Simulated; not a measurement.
**Molecular dynamics of CH$_{6}$BCl**

input.yaml

```yaml
crystal:
  periodic: [false, false, false]
  atoms:
    - { symbol: B, position_ang: [-0.016693, -0.256217, 0.266476] }
    - { symbol: C, position_ang: [-0.008045, 0.048387, 1.937621] }
    - { symbol: H, position_ang: [-0.941925, -0.046596, 2.499801] }
    - { symbol: H, position_ang: [0.836717, -0.300134, 2.53944] }
    - { symbol: H, position_ang: [0.149365, 1.123452, 1.763764] }
    - { symbol: H, position_ang: [1.065373, -0.168553, -0.212244] }
    - { symbol: H, position_ang: [-1.011926, 0.126296, -0.253945] }
    - { symbol: Cl, position_ang: [-0.328019, -2.443284, 0.323335] }
    - { symbol: H, position_ang: [-0.178846, -1.270151, 1.295352] }
basis:
  gaussian: { orbitals: "6-31G*" }
hamiltonian:
  xc: b3lyp
md:
  timestep: 0.5
  n_steps: 200
  ensemble: nve
  temperature: 100.0
  initial_velocities: maxwell_boltzmann
  seed: 7079
```

Command:

```bash
$ dft run input.yaml --threads 1 --pin off --max-ram 2048MiB --backend cpu --events-out ev --progress --plain --runs-dir out
```

It starts at the highest image of a converged band, a first-order saddle point between two minima.

Output, in part (one step line in 7, the closing report, with atoms numbered from 0):

```
md step     0: t =     0.00 fs  T =   100.0 K  F+E_penalty+E_count = -14332.65984426 eV  E_kin = 0.090482 eV  conserved = -14332.56936226 eV  (24 SCF iters)
md step     7: t =     3.50 fs  T =    64.6 K  F+E_penalty+E_count = -14332.62734781 eV  E_kin = 0.058466 eV  conserved = -14332.56888152 eV  (24 SCF iters)
md step    14: t =     7.00 fs  T =    83.7 K  F+E_penalty+E_count = -14332.64469027 eV  E_kin = 0.075772 eV  conserved = -14332.56891822 eV  (25 SCF iters)
md step    21: t =    10.50 fs  T =   201.9 K  F+E_penalty+E_count = -14332.75188581 eV  E_kin = 0.182707 eV  conserved = -14332.56917884 eV  (25 SCF iters)
md step    28: t =    14.00 fs  T =   331.5 K  F+E_penalty+E_count = -14332.86901133 eV  E_kin = 0.299946 eV  conserved = -14332.56906581 eV  (24 SCF iters)
md step    35: t =    17.50 fs  T =   566.5 K  F+E_penalty+E_count = -14333.08201909 eV  E_kin = 0.512613 eV  conserved = -14332.56940597 eV  (25 SCF iters)
md step    42: t =    21.00 fs  T =   802.9 K  F+E_penalty+E_count = -14333.29551690 eV  E_kin = 0.726514 eV  conserved = -14332.56900298 eV  (25 SCF iters)
md step    49: t =    24.50 fs  T =  1153.6 K  F+E_penalty+E_count = -14333.61354258 eV  E_kin = 1.043783 eV  conserved = -14332.56975997 eV  (25 SCF iters)
md step    56: t =    28.00 fs  T =  1426.6 K  F+E_penalty+E_count = -14333.86004181 eV  E_kin = 1.290800 eV  conserved = -14332.56924208 eV  (24 SCF iters)
md step    63: t =    31.50 fs  T =  1603.7 K  F+E_penalty+E_count = -14334.02036951 eV  E_kin = 1.451062 eV  conserved = -14332.56930750 eV  (24 SCF iters)
md step    70: t =    35.00 fs  T =  1660.2 K  F+E_penalty+E_count = -14334.07221657 eV  E_kin = 1.502203 eV  conserved = -14332.57001341 eV  (27 SCF iters)
md step    77: t =    38.50 fs  T =  1708.5 K  F+E_penalty+E_count = -14334.11517640 eV  E_kin = 1.545914 eV  conserved = -14332.56926271 eV  (24 SCF iters)
md step    84: t =    42.00 fs  T =  1931.8 K  F+E_penalty+E_count = -14334.31693472 eV  E_kin = 1.747946 eV  conserved = -14332.56898914 eV  (24 SCF iters)
md step    91: t =    45.50 fs  T =  2195.8 K  F+E_penalty+E_count = -14334.55711766 eV  E_kin = 1.986835 eV  conserved = -14332.57028230 eV  (24 SCF iters)
md step    98: t =    49.00 fs  T =  2154.8 K  F+E_penalty+E_count = -14334.51915656 eV  E_kin = 1.949678 eV  conserved = -14332.56947903 eV  (26 SCF iters)
md step   105: t =    52.50 fs  T =  1981.5 K  F+E_penalty+E_count = -14334.36174131 eV  E_kin = 1.792862 eV  conserved = -14332.56887927 eV  (30 SCF iters)
md step   112: t =    56.00 fs  T =  1908.1 K  F+E_penalty+E_count = -14334.29630427 eV  E_kin = 1.726479 eV  conserved = -14332.56982565 eV  (28 SCF iters)
md step   119: t =    59.50 fs  T =  1848.6 K  F+E_penalty+E_count = -14334.24153440 eV  E_kin = 1.672606 eV  conserved = -14332.56892873 eV  (23 SCF iters)
md step   126: t =    63.00 fs  T =  1932.0 K  F+E_penalty+E_count = -14334.31716452 eV  E_kin = 1.748153 eV  conserved = -14332.56901131 eV  (22 SCF iters)
md step   133: t =    66.50 fs  T =  2082.1 K  F+E_penalty+E_count = -14334.45377261 eV  E_kin = 1.883933 eV  conserved = -14332.56983941 eV  (29 SCF iters)
md step   140: t =    70.00 fs  T =  2134.6 K  F+E_penalty+E_count = -14334.50047223 eV  E_kin = 1.931459 eV  conserved = -14332.56901288 eV  (28 SCF iters)
md step   147: t =    73.50 fs  T =  2162.1 K  F+E_penalty+E_count = -14334.52571293 eV  E_kin = 1.956285 eV  conserved = -14332.56942827 eV  (24 SCF iters)
md step   154: t =    77.00 fs  T =  2034.9 K  F+E_penalty+E_count = -14334.41097461 eV  E_kin = 1.841251 eV  conserved = -14332.56972336 eV  (24 SCF iters)
md step   161: t =    80.50 fs  T =  1875.2 K  F+E_penalty+E_count = -14334.26517205 eV  E_kin = 1.696690 eV  conserved = -14332.56848218 eV  (22 SCF iters)
md step   168: t =    84.00 fs  T =  2034.9 K  F+E_penalty+E_count = -14334.41044211 eV  E_kin = 1.841174 eV  conserved = -14332.56926762 eV  (28 SCF iters)
md step   175: t =    87.50 fs  T =  2213.3 K  F+E_penalty+E_count = -14334.57253745 eV  E_kin = 2.002597 eV  conserved = -14332.56994075 eV  (24 SCF iters)
md step   182: t =    91.00 fs  T =  2129.3 K  F+E_penalty+E_count = -14334.49548312 eV  E_kin = 1.926648 eV  conserved = -14332.56883548 eV  (26 SCF iters)
md step   189: t =    94.50 fs  T =  2027.6 K  F+E_penalty+E_count = -14334.40398521 eV  E_kin = 1.834571 eV  conserved = -14332.56941381 eV  (25 SCF iters)
md step   196: t =    98.00 fs  T =  1884.9 K  F+E_penalty+E_count = -14334.27476656 eV  E_kin = 1.705532 eV  conserved = -14332.56923421 eV  (26 SCF iters)
md step   200: t =   100.00 fs  T =  1855.5 K  F+E_penalty+E_count = -14334.24834018 eV  E_kin = 1.678884 eV  conserved = -14332.56945605 eV  (24 SCF iters)
Total energy: -14334.24860247 eV, -526.7739200382 hartree
Atom 0 at    -0.135045    -1.340403    -1.454816 Å, force    -0.127322    -2.276737     1.128227 eV/Å
Atom 1 at     0.119337     1.493077     4.293447 Å, force     0.654182     0.876788    -0.798227 eV/Å
Atom 2 at    -0.365983     2.486287     4.338807 Å, force     0.129880    -0.407956    -0.241514 eV/Å
Atom 3 at     1.210392     1.630226     4.425619 Å, force    -0.447079    -0.122310    -0.004964 eV/Å
Atom 4 at    -0.065019     0.981481     3.337284 Å, force    -0.020775     0.320022     0.103390 eV/Å
Atom 5 at     0.949150    -1.176011    -1.928244 Å, force    -0.058619     0.004738     0.438577 eV/Å
Atom 6 at    -1.124066    -0.863584    -1.892664 Å, force    -0.169720     0.140402     0.293160 eV/Å
Atom 7 at    -0.346728    -2.729634    -0.112622 Å, force     0.355752     2.132172    -1.860293 eV/Å
Atom 8 at    -0.276378     0.889045     5.071623 Å, force    -0.316299    -0.667120     0.941642 eV/Å
Dipole moment:     0.035577     0.247556    -0.205945 e Å
```

The run went to its last step. The conserved energy stayed within 0.12 meV per atom of its start (net change -0.01 meV per atom), so the integration is sound. The kinetic energy rose, since the run started high on the potential surface and went downhill. It ends in pieces (BClH2 + CH4), so much of that is their flight and rotation, not heat. A run of 0.1 ps of so small a system gives no equilibrium averages. The orbitals stay closed-shell, which can raise the energy where a bond breaks towards radicals; this wasn't checked here.

Between its relaxed ends the band would form B1–Cl8, C2–H9 and break B1–C2, Cl8–H9. These pairs go: B1–Cl8 2.21 → 1.94 Å, C2–H9 1.48 → 1.06 Å, B1–C2 1.70 → 6.41 Å, Cl8–H9 1.53 → 6.32 Å. In the last frame they stand as after the step (other bonds may differ from the relaxed reactants and products). It ends as BClH2 + CH4. Pairs count as bonded within 1.25 times the sum of covalent radii (0.12 Å more for H–H).

Last frame:

```xyz
9
Properties=species:S:1:pos:R:3
B -0.135 -1.340 -1.455
C 0.119 1.493 4.293
H -0.366 2.486 4.339
H 1.210 1.630 4.426
H -0.065 0.982 3.337
H 0.949 -1.176 -1.928
H -1.124 -0.864 -1.893
Cl -0.347 -2.730 -0.113
H -0.276 0.889 5.072
```

The run took 9.7 min on 1 thread of Intel(R) Xeon(R) Platinum 8375C CPU @ 2.90GHz (Ice Lake) (shared host), peak memory 0.13 GiB.
